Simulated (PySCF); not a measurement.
From results back to the method.

Species: cyanoketene, C3HNO.
SMILES with atom numbers: `[N:1]#[C:2][CH:3]=[C:4]=[O:5]` (hydrogens: H6 on C3)

The closed-shell ground state was solved 3 times with PySCF (density fitting, gas phase), always with PBE0, in these basis sets: 6-31G, STO-3G and pcSseg-1. Geometry: PBE0-D3(BJ)/def2-SVP; no solvent, vibrations or thermal averaging.

```json
{"row": "P", "total energy (Eh)": "-244.5348", "HOMO (eV)": "-7.92", "LUMO (eV)": "-2.29", "dipole (D)": "3.65"}
{"row": "Q", "total energy (Eh)": "-244.4688", "HOMO (eV)": "-7.69", "LUMO (eV)": "-2.18", "dipole (D)": "3.53"}
{"row": "R", "total energy (Eh)": "-241.3747", "HOMO (eV)": "-5.32", "LUMO (eV)": "0.52", "dipole (D)": "3.34"}
```

Q: Which basis belongs to which row?

A: P = pcSseg-1, Q = 6-31G, R = STO-3G. From the lowest total energy up: pcSseg-1 (90 functions) 0 eV; 6-31G (47 functions) +1.80 eV; STO-3G (26 functions) +85.99 eV.

Timing: 3 timed runs behind this (inputs of 6 atoms) needed 1.3 to 4.2 s of wall time each, on one thread of Arm Neoverse V1 (where recorded). Some hosts were shared with other jobs.
